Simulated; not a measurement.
Candidates: bcc Mg (model structure), hcp Mo (model structure), fcc Cd (model structure), fcc Zn (model structure), Al (Im-3m, No. 229; start mp-998860; another form than the element's usual one), fcc Be (model structure). Level: PBEsol (plane waves, PAW).

Caveats: the relaxation could not lower the start's symmetry, so the cell can be a saddle point above a distorted one (Al). The program's density-functional and Hartree–Fock values are scalar-relativistic unless marked +SOC, with PAW data made under PBE.

### Question
Which of them have a computed equilibrium lattice constant a between 3.4 and 4.1 Å?

### Answer
bcc Mg (model structure), fcc Zn (model structure). The values: bcc Mg (model structure) 3.557 Å; hcp Mo (model structure) 2.733 Å; fcc Cd (model structure) 4.377 Å; fcc Zn (model structure) 3.840 Å; Al (Im-3m, No. 229; start mp-998860; another form than the element's usual one) 3.213 Å; fcc Be (model structure) 3.149 Å.

A model structure was made by putting elements into a prototype or built by hand; it is no filed structure, need not be a known phase, and can be a saddle point held by its symmetry.

A start named mp-… is a Materials Project structure, which can be a computed phase never made.

The program is a code for electronic structure.
